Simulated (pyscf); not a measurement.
Optimised with ωB97X-D3(BJ)/def2-SVP in PySCF. MP2 and CC: frozen core, UHF for open shells. ΔMP2 is the change of the MP2 total energy from the triple- to the quadruple-zeta basis.

Question: Estimate by transition-state theory (the high-pressure limit) the rate constant of H₂N–SiH(Cl)–Cl (SMILES N[SiH](Cl)Cl) → H₂N–Si:–Cl (SMILES N[Si]Cl) [singlet] + HCl (SMILES Cl) (singlet surface; Cl–Si, H–Si broken, Cl–H formed) at 600 K, with CCSD(T)/def2-TZVPP + ΔMP2(QZVPP) energies (ideal gas, 1 atm, RRHO with modes under 100 cm⁻¹ raised to 100, one conformer, R ln 2 for chiral ones without a mode under 150 cm⁻¹; no tunnelling).

Answer: The electronic barrier is 69.6 kcal/mol and the thermal terms add -3.3, so ΔG‡ = 66.3 kcal/mol. With k_BT/h = 1.25e+13 s⁻¹ and RT = 1.192 kcal/mol, k = 8.8e-12 s⁻¹. This is the high-pressure limit; at low enough pressure, fall-off makes the true rate lower. Wigner's tunnelling factor for 1170i cm⁻¹ would be 1.33. A shift of 1 kcal/mol in the barrier changes k by a factor 2.3. One saddle was located; it need not be the lowest between these sides. The CCSD(T) − MP2 part came from the unnamed code, without density fitting, on the same reference.
